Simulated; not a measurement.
Job for the program: R-PBE0/def2-TZVPPD on CH6Si (SMILES C[SiH3]) with ghost functions, monomers drawn apart or pushed together. Files ending in .json are basis or fitting sets from the Basis Set Exchange.

Input:
```yaml
crystal:
  periodic: [false, false, false]
  atoms:
    - {symbol: C, position_ang: [1.33690172, 0.38622292, 3.66209257]}
    - {symbol: Si, position_ang: [-0.38282797, -0.26585274, 3.31981959]}
    - {symbol: H, position_ang: [1.80513472, 0.69245413, 2.72633763]}
    - {symbol: H, position_ang: [1.95668273, -0.38148323, 4.12920321]}
    - {symbol: H, position_ang: [1.30226506, 1.24623385, 4.33344438]}
    - {symbol: H, position_ang: [-1.23608906, 0.77655932, 2.68935063]}
    - {symbol: H, position_ang: [-1.05674824, -0.67894430, 4.57683881]}
    - {symbol: H, position_ang: [-0.35144930, -1.43915742, 2.41395947]}
basis:
  gaussian:
    orbitals: def2-TZVPPD.json
    ghost_atoms:
      - {symbol: C, position_ang: [0.33690447, -0.27052916, -0.27642208]}
      - {symbol: O, position_ang: [0.52992809, 0.78422274, 0.65793276]}
      - {symbol: H, position_ang: [-0.21442391, -1.10856820, 0.16176226]}
      - {symbol: H, position_ang: [1.32677896, -0.62096859, -0.56477889]}
      - {symbol: H, position_ang: [-0.18588020, 0.07090175, -1.17587299]}
      - {symbol: H, position_ang: [-0.33089921, 1.10811658, 0.94282948]}
hamiltonian:
  xc: {name: PBE0}
scf: {lower_state_search: off}
```

It printed:

```
Functional definition: PBE0
[...]
these checks for a lower state are left out or cut short: stability, starts, cluster_reference, orbital_swaps, neighbouring_geometries, increment
integrals: 0.30 GiB planned
1396 factors; their error is unknown
mean field: 1.61 GiB planned
mean field evaluation 1: about -9003.5633 eV, gradient 4.6e1 eV
mean field evaluation 2: about -9001.7428 eV, gradient 5.0e1 eV
mean field evaluation 4: about -9008.3689 eV, gradient 6.7e-1 eV
mean field evaluation 8: about -9008.3759 eV, gradient 1.3e-2 eV
mean field -9008.37586576 eV, -331.0517069703 hartree, gradient 2.9e-6 eV, S^2 0.000000; 0 other end points of the search recorded, 0 dependent functions left out
reference -9008.37590044 eV, -331.0517082446 hartree; 13, 13 occupied and 319, 319 virtual orbitals, 1396 factors
Total energy: -9008.37590044 eV, -331.0517082446 hartree
Checks for a lower state left out: stability, starts, cluster_reference, orbital_swaps, neighbouring_geometries, increment
```

The calculation finished and met its thresholds.

Cost: about 5 core-seconds (a rough figure).
